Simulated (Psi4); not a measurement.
# B3LYP/6-31G(d) (Cartesian functions) run of H3O+ (oxonium)

What is the energy change on altering one bond length of H3O+ (oxonium) at B3LYP/6-31G* (Cartesian functions)? 

The results are computed with Psi4 1.11.

## 1. The structure to begin with

The species is H3O+ (4 atoms), meant as a singlet with charge +1. SMILES: `[OH3+]`. The coordinates come from a PBE0-D4/def2-TZVP relaxation.

Bond lengths: O1–H2 0.978 Å, O1–H3 0.978 Å, O1–H4 0.978 Å. Angles: H2–O1–H3 113.0°, H2–O1–H4 113.0°, H3–O1–H4 113.0°.

## 2. Energy and forces at B3LYP/6-31G(d) (Cartesian functions)

The input, calc.inp:

```
memory 2200 MB

molecule system {
  1 1
  O      0.181970    -0.056700    -0.052760
  H      0.219060     0.918440     0.015140
  H     -0.408890    -0.368290    -0.767380
  H      0.007860    -0.493450     0.805020
  units angstrom
  symmetry c1
}

set basis 6-31G*
set puream false
set e_convergence 1e-09
set d_convergence 1e-08
set scf_type pk
set dft_radial_points 99
set dft_spherical_points 590

e, wfn = gradient('b3lyp', return_wfn=True)
oeprop(wfn, 'WIBERG_LOWDIN_INDICES', 'MAYER_INDICES', 'QUADRUPOLE')
```

Command:

```bash
psi4 calc.inp calc.out -n 1
```

calc.out:

```text
[...]
  Running in c1 symmetry.
[...]
  Nuclear repulsion =   13.956307360664804
[...]
  Multiplicity = 1
[...]
  Nalpha       = 5
  Nbeta        = 5
[...]
    Number of basis functions: 21
[...]
   @RKS iter   1:   -76.63233014792918    2.33783e-01   1.93008e-02 ADIIS/DIIS
[...]
   @RKS iter   8:   -76.68881128085241    9.94760e-14   3.94732e-10 DIIS
[...]
    Orbital Energies [Eh]
    ---------------------
    Doubly Occupied:
       1A    -19.590744     2A     -1.456876     3A     -0.945330
       4A     -0.945300     5A     -0.741749
[...]
  @RKS Final Energy:   -76.68881128085241
   => Energetics <=
    Nuclear Repulsion Energy =             13.9563073606648036
    One-Electron Energy =                -128.4736499883985061
    Two-Electron Energy =                  45.4313462925460030
    DFT Exchange-Correlation Energy =      -7.6028149456647096
    Empirical Dispersion Energy =           0.0000000000000000
    VV10 Nonlocal Energy =                  0.0000000000000000
    Total Energy =                        -76.6888112808524056
[...]
  -Total Gradient:
     Atom            X                  Y                   Z
    ------   -----------------  -----------------  -----------------
       1       -0.007906926044     0.002476534725     0.002290232015
       2        0.000304180076    -0.008340971849    -0.000732079320
       3        0.005544005077     0.002398158095     0.005805920964
       4        0.002058478529     0.003466425293    -0.007364007131
[...]
 Multipole Moments:
 ------------------------------------------------------------------------------------
     Multipole            Electronic (a.u.)      Nuclear  (a.u.)        Total (a.u.)
 ------------------------------------------------------------------------------------
 L = 1.  Multiply by 2.5417464519 to convert [e a0] to [Debye]
 Dipole X            :         -0.0401006           -0.5737000           -0.6138006
 Dipole Y            :          0.0125246            0.1787591            0.1912837
 Dipole Z            :          0.0116027            0.1663531            0.1779558
 Magnitude           :                                                    0.6670899
 L = 2.  Multiply by 1.3450342976 to convert [e a0^2] to [Debye ang]
 Quadrupole XX       :         -5.3555854            1.2178037           -4.1377817
 Quadrupole XY       :         -0.3846867            1.1024355            0.7177488
[...]
```

Run time: 4.8 s. Hardware: 1 thread of AMD EPYC 7R43 (Zen 3), shared host; peak memory 0.35 GiB.

## 3. The distorted shape

The input, h3o.xyz:

```xyz
4
H3O
O      0.270577    -0.009973     0.054407
H      0.307667     0.965167     0.122307
H     -0.408890    -0.368290    -0.767380
H      0.096467    -0.446723     0.912187
```

The input, job.py:

```python
import psi4

psi4.set_memory('2200 MB')
psi4.set_num_threads(1)
psi4.set_output_file('output.dat', False)

with open('h3o.xyz') as f:
    atoms = ''.join(f.readlines()[2:])
mol = psi4.geometry('1 1\n' + atoms + 'symmetry c1\nno_reorient\nno_com')

options = {'basis': '6-31G*', 'puream': False, 'e_convergence': 1e-09, 'd_convergence': 1e-08, 'scf_type': 'pk', 'dft_radial_points': 99, 'dft_spherical_points': 590}
psi4.set_options(options)

result, w = psi4.gradient("B3LYP", molecule=mol, return_wfn=True)
psi4.oeprop(w, "LOWDIN_CHARGES", "DIPOLE", "QUADRUPOLE")
print('gradient / Eh bohr^-1')
print(result.np.round(6))
print(f'energy = {w.energy():.10f} Eh')
```

Command:

```bash
python job.py
```

output.dat:

```text
[...]
  Running in c1 symmetry.
[...]
  Nuclear repulsion =   13.346052362838488
[...]
  Multiplicity = 1
[...]
  Nalpha       = 5
  Nbeta        = 5
[...]
    Number of basis functions: 21
[...]
   @RKS iter   1:   -76.61979165903892    1.73384e-01   1.91221e-02 DIIS/ADIIS
[...]
   @RKS iter   9:   -76.67735091459105   -5.68434e-14   7.93901e-10 DIIS
[...]
    Orbital Energies [Eh]
    ---------------------
    Doubly Occupied:
       1A    -19.585723     2A     -1.427269     3A     -0.931714
       4A     -0.898174     5A     -0.726234
[...]
  @RKS Final Energy:   -76.67735091459105
   => Energetics <=
    Nuclear Repulsion Energy =             13.3460523628384884
    One-Electron Energy =                -127.4798527196549855
    Two-Electron Energy =                  45.0187201479652046
    DFT Exchange-Correlation Energy =      -7.5622707057397527
    Empirical Dispersion Energy =           0.0000000000000000
    VV10 Nonlocal Energy =                  0.0000000000000000
    Total Energy =                        -76.6773509145910310
[...]
  -Total Gradient:
     Atom            X                  Y                   Z
    ------   -----------------  -----------------  -----------------
       1        0.038341488031     0.029608148060     0.063132395061
       2        0.002085836718    -0.007708026181    -0.000158840322
       3       -0.044137972662    -0.025133384424    -0.056669983765
       4        0.003711202207     0.003233025181    -0.006303853162
[...]
 Multipole Moments:
 ------------------------------------------------------------------------------------
     Multipole            Electronic (a.u.)      Nuclear  (a.u.)        Total (a.u.)
 ------------------------------------------------------------------------------------
 L = 1.  Multiply by 2.5417464519 to convert [e a0] to [Debye]
 Dipole X            :         -4.3565325            4.0815439           -0.2749886
 Dipole Y            :          0.0044628            0.1329800            0.1374428
 Dipole Z            :         -1.1551013            1.3272869            0.1721856
 Magnitude           :                                                    0.3523594
 L = 2.  Multiply by 1.3450342976 to convert [e a0^2] to [Debye ang]
 Quadrupole XX       :         -7.4886208            3.0598712           -4.4287496
 Quadrupole XY       :         -0.4629974            1.3672121            0.9042148
[...]
```

The script printed:

```text
gradient / Eh bohr^-1
[[ 0.038341  0.029608  0.063132]
 [ 0.002086 -0.007708 -0.000159]
 [-0.044138 -0.025133 -0.05667 ]
 [ 0.003711  0.003233 -0.006304]]
energy = -76.6773509146 Eh
```

Run time: 5.1 s. Hardware: 1 thread of AMD EPYC 7R43 (Zen 3), shared host; peak memory 0.36 GiB.

## 4. Outcome

At B3LYP/6-31G* (Cartesian functions):

| quantity | value |
| --- | --- |
| first shape: total energy | -76.68881 Eh |
| first shape: HOMO energy | -20.18 eV |
| first shape: LUMO energy | -7.21 eV |
| first shape: HOMO–LUMO gap | 12.97 eV |
| first shape: largest force on an atom | 0.442 eV/Å |
| distorted shape: total energy | -76.67735 Eh |
| distorted shape: HOMO energy | -19.76 eV |
| distorted shape: LUMO energy | -8.02 eV |
| distorted shape: HOMO–LUMO gap | 11.74 eV |
| distorted shape: largest force on an atom | 4.092 eV/Å |
| energy change with the O1–H3 bond stretched from 0.978 to 1.125 Å | 0.312 eV |

**Reading.** With the O1–H3 bond stretched from 0.978 to 1.125 Å the energy rises by 0.31 eV (30.1 kJ/mol). The first shape isn't relaxed at this level, so the change isn't measured from a minimum. The largest force (first shape) is 0.44 eV/Å: the shape isn't a stationary point for this species at this level.
